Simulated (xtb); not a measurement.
The xtb input:
```
$ xtb mol.xyz --gfn 1 --chrg 2 --uhf 0 --json

# file mol.xyz
2

O     -0.00000000    -0.00000000    -0.60495136
O      0.00000000     0.00000000     0.60495136
```

Task: Predict the total energy from GFN1-xTB.

Result: -7.1417 Eh
